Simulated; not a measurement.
Two structures of C3H4O2, singlet, reached by relaxing down either side of one saddle point (PBE0-D4/def2-TZVP). Energies are electronic, without zero-point energy. Computed with an electronic-structure code (basis: def2-TZVPP and def2-QZVPP); correlated methods freeze the cores. Extrapolation: Hartree–Fock as exp(−7.88 √X), correlation as X^−2.97. First:

```
9
angstrom
H -0.9671 -2.2374 1.1718
O -1.0822 -1.2800 1.0941
C -0.1264 -0.8476 0.2516
C -0.2048 0.6143 0.0551
C 0.6553 1.2306 -0.7433
O 0.6734 -1.5872 -0.2580
H -0.9865 1.1431 0.5876
H 1.4229 0.6628 -1.2576
H 0.6154 2.3014 -0.9012
```

Second:

H1  (0.125, -2.432, 0.331)
O2  (-1.383, -1.048, 1.293)
C3  (-0.516, -0.696, 0.537)
C4  (-0.309, 0.703, 0.123)
C5  (0.644, 1.099, -0.711)
O6  (0.359, -1.559, -0.011)
H7  (-1.013, 1.398, 0.565)
H8  (1.340, 0.391, -1.145)
H9  (0.752, 2.142, -0.983)
(Å)

Question: Which bonds change from the first to the second?

Answer: C₃H₄O₂ (C=CC(=O)O) → C₃H₄O₂ (C=CC(=O)O); bonds formed: H1–O6; bonds broken: H1–O2.

Question: Give the saddle point's structure and its height above each. (An estimate is asked for; the value comes from the calculation.)

Answer: The calculation gives: 34.89 kcal/mol above the first and 34.65 kcal/mol above the second (CCSD(T) at an estimated basis limit (MP2 extrapolated from triple and quadruple zeta, plus CCSD(T) − MP2 in triple zeta)).
```
atom    x (Å)    y (Å)    z (Å)
  H1  -0.4020  -2.2064   0.7127
  O2  -1.1793  -1.2800   1.1691
  C3  -0.3248  -0.7489   0.3936
  C4  -0.2670   0.6767   0.0952
  C5   0.6510   1.1661  -0.7292
  O6   0.4556  -1.6383  -0.0716
  H7  -1.0099   1.2964   0.5820
  H8   1.3771   0.5098  -1.1961
  H9   0.6992   2.2246  -0.9558
```

T1 diagnostic: at most 0.020. The restricted Hartree–Fock reference is unstable towards an unrestricted one at one or more of these structures.

For scale, one of the runs: CCSD(T)/def2-TZVPP, 211 basis functions, launched by `dft run in.yaml --threads 4 --pin off --events-out ev --progress --plain --max-ram 9574MiB`. Time: 61 s of wall clock on 4 CPU threads of an Arm Neoverse V2; the host was shared. Peak host memory: 3.2 GiB.
